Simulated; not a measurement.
A calculation on C (R-3m, No. 166, 4 atoms in the primitive rhombohedral cell, a and c given for the hexagonal one; start mp-2516584; flat graphite-like layers in another stacking than graphite's usual one) returned lattice constant a 2.459 Å, lattice parameter c 22.945 Å, equilibrium volume per atom 10.01 Å³/atom.

Q: Which level of theory produced these numbers?
(A) r²SCAN
(B) r²SCAN-D4
(C) PBE-D4
(D) PBEsol

A: D, PBEsol

The others give: r²SCAN-D4 2.453 Å, 20.803 Å, 9.03 Å³/atom; r²SCAN 2.456 Å, 21.769 Å, 9.48 Å³/atom; PBE-D4 2.460 Å, 20.562 Å, 8.98 Å³/atom.

Unless a cell is named, each level is at its own relaxed cell (PBE-D4 8.98, PBEsol 10.01, r²SCAN 9.48, r²SCAN-D4 9.03 Å³/atom).

Caveats: the relaxation could not lower the start's symmetry, so the cell can be a saddle point above a distorted one (r²SCAN-D4, r²SCAN, PBE-D4, PBEsol). The program's density-functional and Hartree–Fock values are scalar-relativistic unless marked +SOC, with PAW data made under PBE.

A start named mp-… is a Materials Project structure, which need not be a measured phase.
